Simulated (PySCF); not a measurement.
Lewis adducts of B(Cl)3. Isolated molecules, 0 K electronic values unless said otherwise. One relaxed conformer stands for each flexible species; it need not be the lowest. Strings in code marks are SMILES.

Computed with PySCF 2.14.0 with PBE-D3(BJ)/def2-TZVP // B3LYP-D3(BJ)/def2-SVP. Excitations are Tamm–Dancoff values on a coarser integration grid. The basis has no diffuse functions, so Rydberg states are missing or too high.

```tsv
species	HOMO–LUMO gap (eV)	dipole moment (D)	T1 excitation (TDA) (eV)
free Lewis acid	5.00	0.00	4.89
adduct with NH3 ([B(Cl)3(NH3)])	5.52	6.01	5.50
free base NH3 (`N`)	6.26	1.75	–
adduct with H2O ([B(Cl)3(H2O)])	5.59	–	5.57
adduct with N(CH3)3 ([B(Cl)3(N(CH3)3)])	6.23	6.33	6.22
adduct with O(CH3)2 ([B(Cl)3(O(CH3)2)])	6.20	–	6.18
free base O(CH3)2 (`COC`)	6.38	1.09	6.23
adduct with pyridine ([B(Cl)3(pyridine)])	2.83	–	2.82
free base pyridine	4.04	2.16	3.72
adduct with CH3CN ([B(Cl)3(CH3CN)])	3.80	9.20	3.77
free base CH3CN (`CC#N`)	7.79	3.95	–
free base CH3OH	6.37	1.59	6.15
```
